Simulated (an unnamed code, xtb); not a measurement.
Species: sum formula HOF2, net charge 1, singlet state. It need not be the lowest isomer of its formula. SMILES: F[OH+]F
Structure (B3LYP-D3(BJ)/def2-TZVP (unnamed code) minimum search):
```xyz
4

F     -0.0223     1.1178    -0.2910
O      0.1853    -0.0026     0.5040
F     -0.0746    -1.1175    -0.2833
H     -0.6103     0.0182     1.1366
```
Charge +1, spin multiplicity 1.

Harmonic wavenumbers from GFN2-xTB (xtb, at its own minimum), cm⁻¹: 415, 645, 850, 1000, 1123, 2616.

Task: Give the harmonic wavenumbers at B3LYP-D3(BJ)/def2-TZVP (unnamed code, finite differences of forces, unscaled).

Result: 464, 885, 963, 1125, 1328, 3195 cm⁻¹. Zero-point energy 11.4 kcal/mol.

Task: From these and the geometry, give the ideal-gas thermochemistry at 298.15 K and 1 atm (rigid rotor, harmonic oscillator).

Result: Point group Cs, rotational symmetry number 1. Rotational constants 53.45, 10.47, 8.997 GHz. S(trans) 37.94, S(rot) 21.68, S(vib) 1.09, S(elec, spin only) 0.00, S 60.7 cal/(mol K). H(298) - H(0) 2.61 kcal/mol; G - E(el) -4.1 kcal/mol.
